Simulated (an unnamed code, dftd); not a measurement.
Reaction: Si2H6 (SMILES [SiH3][SiH3]) → Si2H6+ (parent SMILES [SiH3][SiH3], doublet) + e-
Each species at its own B3LYP-D3(BJ)/def2-TZVP minimum (unnamed code).

Property: adiabatic ionisation energy (0 K, harmonic B3LYP-D3(BJ) zero-point energies), in eV. Radicals and triplets start from unrestricted determinants; spin-orbit coupling is neglected. Correlated methods leave the cores frozen. Rows without X2C or -DK are non-relativistic. CBS(X,Y): correlation extrapolated as X^-3, Hartree-Fock from the larger set. A bracket is a step between two methods taken in the basis named. The functionals are non-relativistic, so their misses hold any scalar relativity. Double hybrids freeze cores in their MP2 part. '+ core + X2C': CCSD(T) terms for core correlation (cc-pwCVTZ, 1s frozen past Ne) and scalar relativity (cc-pVTZ-DK).

```csv
level,program,adiabatic ionisation energy (eV),difference against the last row
HF/cc-pV(T+d)Z,unnamed code,8.51,-1.17
HF/cc-pV(Q+d)Z,unnamed code,8.49,-1.19
B3LYP-D4/def2-TZVPD,unnamed code + dftd4,9.54,-0.14
CAM-B3LYP-D3(BJ)/def2-TZVPD,unnamed code + dftd3,9.55,-0.13
wB97X-V/def2-TZVPD,unnamed code,9.59,-0.09
B2PLYP-D3(BJ)/def2-TZVPD,unnamed code + dftd3,9.45,-0.23
B2PLYP-D4/def2-TZVPD,unnamed code + dftd4,9.47,-0.21
B2GP-PLYP-D4/def2-TZVPD,unnamed code + dftd4,9.48,-0.20
MP2/cc-pV(D+d)Z,unnamed code,9.35,-0.33
MP2/cc-pV(T+d)Z,unnamed code,9.48,-0.20
"MP2/CBS(cc-pV(T+d)Z,cc-pV(Q+d)Z)",unnamed code,9.60,-0.08
CCSDT(Q)/cc-pV(D+d)Z,unnamed code,9.41,-0.27
"CCSD(T)/CBS(cc-pV(T+d)Z,cc-pV(Q+d)Z) + [CCSDT(Q) - CCSD(T)]/cc-pV(D+d)Z + core + X2C",unnamed code,9.68,0.00
```
